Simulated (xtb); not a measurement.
CHF$_{3}$, triplet, at the geometry of the source list (a higher spin typed on purpose: for a closed-shell molecule this is an excited state).

xtb was given this input:
```
$ xtb mol.xyz --gfn 2 --uhf 2 --etemp 5000 --json

# file mol.xyz
5

F      1.09170000    -0.61180000    -0.38280000
C      0.00120000     0.00460000     0.05840000
F     -1.06050000    -0.69170000    -0.33100000
F     -0.05690000     1.20690000    -0.50290000
H      0.02450000     0.09200000     1.15840000
```

### Question
What does this run give for the total energy (a free energy at this electronic temperature), dipole moment, partial charges in atom order?

### Answer

```
Quantity                                                                                             Result
-----------------------------------------------------------  ----------------------------------------------
total energy (a free energy at this electronic temperature)                                   -16.289619 Ha
dipole moment                                                                                        1.34 D
partial charges in atom order                                F1 -0.12, C2 0.27, F3 -0.12, F4 -0.12, H5 0.09
```
